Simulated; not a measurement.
## C3H7O2S (charge -1), SMILES C[CH-]S(C)(=O)=O: a geometry optimisation, step by step

Program: the DFT code, driven from Python.

Run as a notebook:

In [1]:
```python
from dataclasses import dataclass
import itertools

import dft as az
from ase.data import atomic_numbers, covalent_radii
import numpy as np
```

In [2]:
```python
@dataclass(frozen=True)
class Settings:
    basis_set: str = "def2-SVP"
    functional: str = "b3lyp"
    net_charge: int = -1
```

In [3]:
```python
settings = Settings()
```

In [4]:
```python
GEOMETRY = """
C     1.80470   -0.35660   -0.12170
C     0.71750    0.54400   -0.57280
S    -0.66150    0.81260    0.42810
C    -1.69050   -0.58020    0.04070
O    -1.33990    2.00000   -0.05200
O    -0.26610    0.69520    1.81740
H     1.42960   -1.15820    0.52090
H     2.56110    0.20990    0.42880
H     2.28660   -0.81960   -0.98790
H     0.86260    1.21160   -1.41000
H    -1.17060   -1.49970    0.31620
H    -1.92050   -0.56870   -1.02660
H    -2.61300   -0.49040    0.61880
"""
```

In [5]:
```python
geometry = az.Crystal.molecule()
for line in GEOMETRY.strip().splitlines():
    symbol, *xyz = line.split()
    geometry = geometry.atom(symbol, [float(v) for v in xyz])
```

In [6]:
```python
setup = (
    geometry.calculation()
    .basis(gaussian=settings.basis_set)
    .functional(settings.functional)
    .charge(settings.net_charge)
)
symbols = [site.symbol for site in geometry.cartesian_sites]
start = np.array([site.position_ang for site in geometry.cartesian_sites], dtype=float)
summary = setup.relax(force_tolerance=0.01).run(threads=1).report
end = np.array(summary["positions_ang"])
```

In [7]:
```python
for key in ("converged", "free_energy_ev", "reference_energy_ev", "n_frozen", "n_occupied", "n_virtual"):
    print(f"{key:22s} {summary[key]}")
```
```text
converged              True
free_energy_ev         -18143.988188714367
reference_energy_ev    -18143.988188714367
n_frozen               0
n_occupied             [29, 29]
n_virtual              [94, 94]
```

In [8]:
```python
# pairs closer than 1.2 times the sum of covalent radii, before or after
radius = [covalent_radii[atomic_numbers[s]] for s in symbols]
span = lambda where, i, j: np.linalg.norm(where[i] - where[j])
bonded = [(i, j) for i, j in itertools.combinations(range(len(symbols)), 2) if min(span(start, i, j), span(end, i, j)) < 1.2 * (radius[i] + radius[j])]
print("pair        before    after (A)")
for i, j in bonded:
    print(f"{symbols[i]}{i}-{symbols[j]}{j}".ljust(10), f"{span(start, i, j):8.4f} {span(end, i, j):8.4f}")
for first, second in list(itertools.combinations(bonded, 2)):
    shared = set(first) & set(second)
    if shared and symbols[(j := shared.pop())] != "H":
        i, k = sorted((set(first) | set(second)) - {j})
        u, v = end[i] - end[j], end[k] - end[j]
        angle = np.degrees(np.arccos(np.clip(u @ v / np.linalg.norm(u) / np.linalg.norm(v), -1, 1)))
        print(f"final angle {symbols[i]}{i}-{symbols[j]}{j}-{symbols[k]}{k}: {angle:.2f} deg")
```
```text
pair        before    after (A)
C0-C1        1.4821   1.5040
C0-H6        1.0937   1.1033
C0-H7        1.0937   1.1101
C0-H8        1.0940   1.1218
C1-S2        1.7250   1.6691
C1-H9        1.0806   1.0963
S2-C3        1.7745   1.8721
S2-O4        1.4494   1.4918
S2-O5        1.4492   1.4962
C3-H10       1.0916   1.1014
C3-H11       1.0919   1.1008
C3-H12       1.0924   1.1013
final angle C1-C0-H6: 109.13 deg
final angle C1-C0-H7: 111.82 deg
final angle C1-C0-H8: 116.85 deg
final angle C0-C1-S2: 119.43 deg
final angle C0-C1-H9: 120.09 deg
final angle H6-C0-H7: 106.55 deg
final angle H6-C0-H8: 106.56 deg
final angle H7-C0-H8: 105.34 deg
final angle S2-C1-H9: 111.63 deg
final angle C1-S2-C3: 113.59 deg
final angle C1-S2-O4: 111.04 deg
final angle C1-S2-O5: 111.19 deg
final angle C3-S2-O4: 100.65 deg
final angle C3-S2-O5: 100.42 deg
final angle S2-C3-H10: 109.45 deg
final angle S2-C3-H11: 108.86 deg
final angle S2-C3-H12: 107.73 deg
final angle O4-S2-O5: 119.07 deg
final angle H10-C3-H11: 110.61 deg
final angle H10-C3-H12: 109.95 deg
final angle H11-C3-H12: 110.18 deg
```

What to keep in mind:
- Total energies depend on the basis set; only differences at equal settings carry meaning.
- The end point is the stationary point reached from this start; no frequency run checks that it is a minimum, and the basis set is modest.
- b3lyp holds the VWN-RPA fit, as in Gaussian; the form of ORCA and Turbomole is b3lyp5.
- Anions want diffuse functions, which this basis lacks.
- Run time: 100 s on 1 thread of AMD EPYC 9B14 (Zen 4), with other jobs on the host, peak memory 0.39 GiB.
